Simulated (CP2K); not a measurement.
# PBE/TZV2P-MOLOPT-PBE-GTH (core potential) run of BH3 (borane)

What is the energy change on altering one bond length of BH3 (borane) at PBE/TZV2P-MOLOPT-PBE-GTH (core potential)? 

The calculation is run with CP2K 2026.2.

**1. Starting point**

The species is BH3 (4 atoms), meant as a singlet with charge 0. As SMILES, `B`. The shape is that of a PBE0-D4/def2-TZVP optimisation.

Bond lengths: B1–H2 1.193 Å, B1–H3 1.193 Å, B1–H4 1.193 Å. Angles: H2–B1–H3 120.0°, H2–B1–H4 120.0°, H3–B1–H4 120.0°.

**2. A single-point energy at PBE/TZV2P-MOLOPT-PBE-GTH (core potential)**

File mol.inp:

```
&force_eval
  method Quickstep
  &dft
    basis_set_file_name BASIS_MOLOPT_UZH
    potential_file_name POTENTIAL_UZH
    &qs
      method GPW
      eps_default 1.0E-10
    &end
    &mgrid
      cutoff 400
      rel_cutoff 50
      ngrids 4
    &end
    &poisson
      periodic NONE
      poisson_solver WAVELET
    &end
    &scf
      scf_guess ATOMIC
      eps_scf 1.0E-06
      max_scf 150
      added_mos 10
      &diagonalization
        algorithm STANDARD
      &end
      &mixing
        method DIRECT_P_MIXING
        alpha 0.4
      &end
    &end
    ! functional
    &xc
      &xc_functional PBE
      &end
    &end
    ! extra output
    &print
      &moments
        periodic F
        reference COM
        max_moment 1
      &end
      &mo ON
        energies T
        occupation_numbers T
        ndigits 6
        &each
          qs_scf 0
        &end
        add_last NUMERIC
      &end
      &hirshfeld OFF
      &end
    &end
  &end
  ! structure
  &subsys
    ! vacuum box
    &cell
      abc 11.9 11.9 11.9
      periodic NONE
    &end
    &coord
      SCALED T
      B    0.48781513   0.51666807   0.50201261
      H    0.56918487   0.55001261   0.55023950
      H    0.46343697   0.41946639   0.50605462
      H    0.43081513   0.58053361   0.44976050
    &end
    &kind B
      basis_set TZV2P-MOLOPT-PBE-GTH-q3
      potential GTH-PBE-q3
    &end
    &kind H
      basis_set TZV2P-MOLOPT-PBE-GTH-q1
      potential GTH-PBE-q1
    &end
  &end
&end

&global
  project mol
  run_type ENERGY
  print_level MEDIUM
&end
```

Command:

```bash
$ OMP_NUM_THREADS=1 cp2k.psmp mol.inp > mol.out
```

The log of the run, shortened:

```text
CP2K| version string:                                       CP2K version 2026.2
[...]
 GLOBAL| Method name                                                        CP2K
[...]
 GLOBAL| Run type                                                         ENERGY
[...]
 DFT| Spin restricted Kohn-Sham (RKS) calculation                            RKS
 DFT| Multiplicity                                                             1
[...]
 DFT| Charge                                                                   0
[...]
 FUNCTIONAL| PBE:
 QS| Method:                                                                 GPW
[...]
 QS| Density cutoff [a.u.]:                                                200.0
[...]
 QS| Relative density cutoff [a.u.]:                                        25.0
[...]
                             - Atoms:                                          4
[...]
                             - Spherical basis functions:                     71
[...]
 Number of electrons:                                                          6
[...]
     1 P_Mix/Diag. 0.40E+00    4.9     1.01757547        -4.2133287973 -4.21E+00
[...]
    12 DIIS/Diag.  0.11E-06    3.9     0.00000020        -4.5495088618 -2.66E-12
  *** SCF run converged in    12 steps ***
[...]
  Overlap energy of the core charge distribution:               0.00000488239216
  Self energy of the core charge distribution:                -10.27331196563000
  Core Hamiltonian energy:                                      3.43794297292629
  Hartree energy:                                               4.36617839415699
  Exchange-correlation energy:                                 -2.08032314559882
  Total energy:                                                -4.54950886175337
[...]
                     Mulliken Population Analysis
 #  Atom  Element  Kind  Atomic population                           Net charge
       1     B        1          2.929005                              0.070995
       2     H        2          1.023667                             -0.023667
       3     H        2          1.023668                             -0.023668
       4     H        2          1.023660                             -0.023660
 # Total charge                              6.000000                  0.000000
[...]
  Dipole moment [Debye]
    X=  0.6522505E-04 Y= -0.1442927E-04 Z= -0.1537559E-03  Total=      0.0001676
 ENERGY| Total FORCE_EVAL ( QS ) energy [hartree]             -4.549508861753369
[...]
```

It took 53 s on 1 thread of Intel Xeon Platinum 8259CL at 2.50GHz (Skylake/Cascade Lake), shared host; peak memory 1.1 GiB.

**3. The distorted shape, same level**

File molecule.xyz:

```xyz
4

B      0.158940     0.563211    -0.029148
H      1.127240     0.960011     0.544752
H     -0.276200    -1.171800     0.043000
H     -0.519360     1.323211    -0.650948
```

File qs.inp:

```
&GLOBAL
 PROJECT qs
 RUN_TYPE ENERGY
 PRINT_LEVEL MEDIUM
&END GLOBAL

&FORCE_EVAL
 METHOD QUICKSTEP
 &DFT
  BASIS_SET_FILE_NAME BASIS_MOLOPT_UZH
  POTENTIAL_FILE_NAME POTENTIAL_UZH
  CHARGE 0
  MULTIPLICITY 1
  &QS
   METHOD GPW
   EPS_DEFAULT 1.0E-10
  &END QS
  &MGRID
   CUTOFF 400
   REL_CUTOFF 50
   NGRIDS 4
  &END MGRID
  &POISSON
   PERIODIC NONE
   POISSON_SOLVER WAVELET
  &END POISSON
  &SCF
   SCF_GUESS ATOMIC
   EPS_SCF 1.0E-06
   MAX_SCF 50
   &OT ON
    MINIMIZER DIIS
    PRECONDITIONER FULL_SINGLE_INVERSE
   &END OT
   &OUTER_SCF
    EPS_SCF 1.0E-06
    MAX_SCF 10
   &END OUTER_SCF
  &END SCF
  &XC
   &XC_FUNCTIONAL PBE
   &END XC_FUNCTIONAL
  &END XC
  &PRINT
   &MOMENTS
    PERIODIC F
    REFERENCE COM
    MAX_MOMENT 1
   &END MOMENTS
   &MO_CUBES
    NLUMO 3
    NHOMO -1
    WRITE_CUBE F
   &END MO_CUBES
   &HIRSHFELD OFF
   &END HIRSHFELD
  &END PRINT
 &END DFT
 &SUBSYS
  &CELL
   ABC [angstrom] 12.5 12.5 12.5
   PERIODIC NONE
  &END CELL
  &TOPOLOGY
   COORD_FILE_NAME molecule.xyz
   COORD_FILE_FORMAT XYZ
   &CENTER_COORDINATES
   &END CENTER_COORDINATES
  &END TOPOLOGY
  &KIND B
   BASIS_SET TZV2P-MOLOPT-PBE-GTH-q3
   POTENTIAL GTH-PBE-q3
  &END KIND
  &KIND H
   BASIS_SET TZV2P-MOLOPT-PBE-GTH-q1
   POTENTIAL GTH-PBE-q1
  &END KIND
 &END SUBSYS
&END FORCE_EVAL
```

Command:

```bash
$ OMP_NUM_THREADS=1 cp2k.psmp -i qs.inp -o qs.out
```

The log of the run, shortened:

```text
CP2K| version string:                                       CP2K version 2026.2
[...]
 GLOBAL| Method name                                                        CP2K
[...]
 GLOBAL| Run type                                                         ENERGY
[...]
 DFT| Spin restricted Kohn-Sham (RKS) calculation                            RKS
 DFT| Multiplicity                                                             1
[...]
 DFT| Charge                                                                   0
[...]
 FUNCTIONAL| PBE:
 QS| Method:                                                                 GPW
[...]
 QS| Density cutoff [a.u.]:                                                200.0
[...]
 QS| Relative density cutoff [a.u.]:                                        25.0
[...]
                             - Atoms:                                          4
[...]
                             - Spherical basis functions:                     71
[...]
 Number of electrons:                                                          6
[...]
     1 OT DIIS     0.80E-01    7.1     0.17697219        -3.9569892938 -3.96E+00
[...]
    17 OT DIIS     0.80E-01    6.0     0.00000047        -4.4847507884 -3.31E-11
  *** SCF run converged in    17 steps ***
[...]
  Overlap energy of the core charge distribution:               0.00000325546351
  Self energy of the core charge distribution:                -10.27331196563000
  Core Hamiltonian energy:                                      3.17596622491151
  Hartree energy:                                               4.57918616216749
  Exchange-correlation energy:                                 -1.96659446536023
  Total energy:                                                -4.48475078844771
[...]
                     Mulliken Population Analysis
 #  Atom  Element  Kind  Atomic population                           Net charge
       1     B        1          2.957314                              0.042686
       2     H        2          1.000102                             -0.000102
       3     H        2          1.042482                             -0.042482
       4     H        2          1.000101                             -0.000101
 # Total charge                              6.000000                  0.000000
[...]
 HOMO - LUMO gap [eV] :    3.936634
 ENERGY| Total FORCE_EVAL ( QS ) energy [hartree]             -4.484750788447714
[...]
```

Wall time 1.7 min (1 thread of Intel Xeon Platinum 8259CL at 2.50GHz (Skylake/Cascade Lake), shared host); peak memory 1.4 GiB.

**4. Summary of results**

Level: PBE/TZV2P-MOLOPT-PBE-GTH (core potential).

| quantity | value |
| --- | --- |
| first shape: total energy | -4.54951 Eh |
| first shape: dipole moment | 0.00 D |
| first shape: HOMO energy | -8.47 eV |
| first shape: LUMO energy | -2.89 eV |
| first shape: HOMO–LUMO gap | 5.57 eV |
| distorted shape: total energy | -4.48475 Eh |
| distorted shape: dipole moment | 0.86 D |
| distorted shape: HOMO energy | -7.15 eV |
| distorted shape: LUMO energy | -3.21 eV |
| distorted shape: HOMO–LUMO gap | 3.94 eV |
| energy change with the B1–H3 bond stretched from 1.193 to 1.790 Å | 1.762 eV |

In words: One bond (distorted shape) is far stretched, which a spin-restricted single reference describes badly; a broken-symmetry solution may lie lower. With the B1–H3 bond stretched from 1.193 to 1.790 Å the energy rises by 1.76 eV (41 kcal/mol). The first shape isn't relaxed at this level, so the change isn't measured from a minimum. 
